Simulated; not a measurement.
Reaction: BNH2Cl2 (SMILES NB(Cl)Cl) → BCl2 (SMILES Cl[B]Cl, doublet) + NH2 (SMILES [NH2], doublet) (the B-N bond breaks)
Each species at its own B3LYP-D3(BJ)/def2-TZVP minimum, one conformer.

Total energies in hartree. Radicals and triplets start from unrestricted determinants; spin-orbit coupling is neglected. Correlated methods leave the cores frozen. No relativity.

| species | HF/cc-pV(T+d)Z | CCSD(T)/cc-pV(T+d)Z | HF/cc-pV(Q+d)Z | CCSD(T)/cc-pV(Q+d)Z | CCSD(T)/cc-pV(D+d)Z | CCSDT(Q)/cc-pV(D+d)Z |
|---|---|---|---|---|---|---|
| 1: BNH2Cl2 (SMILES NB(Cl)Cl) | -999.51187 | -1000.26952 | -999.52467 | -1000.34133 | -1000.03923 | -1000.04131 |
| 2: BCl2 (SMILES [B](Cl)Cl, doublet) | -943.75184 | -944.25620 | -943.76043 | -944.30832 | -944.09371 | -944.09555 |
| 3: NH2 (SMILES [NH2], doublet) | -55.58579 | -55.79359 | -55.59045 | -55.81078 | -55.73272 | -55.73328 |

Problem. Work out the bond dissociation energy (enthalpy at 298 K, B3LYP-D3(BJ) rigid-rotor harmonic-oscillator terms) in kcal/mol: take Hartree-Fock from cc-pV(Q+d)Z, extrapolate the CCSD(T) correlation energy as X^-3 (X = 3, 4), and add CCSDT(Q) - CCSD(T) in cc-pV(D+d)Z. The further terms named in the bracket sum to -0.00790 hartree. 1 hartree = 627.51 kcal/mol.

Solution. 
Species 1: correlation (64·(-0.81666) - 27·(-0.75765))/37 = -0.85972; step -0.00208; E1 = -999.52467 + (-0.85972) + (-0.00208) = -1000.38647
Species 2: correlation (64·(-0.54789) - 27·(-0.50436))/37 = -0.57966; step -0.00184; E2 = -943.76043 + (-0.57966) + (-0.00184) = -944.34193
Species 3: correlation (64·(-0.22033) - 27·(-0.20780))/37 = -0.22947; step -0.00056; E3 = -55.59045 + (-0.22947) + (-0.00056) = -55.82048
-1·E1 +1·E2 +1·E3 -0.00790 = 0.21616 hartree = 135.6 kcal/mol.
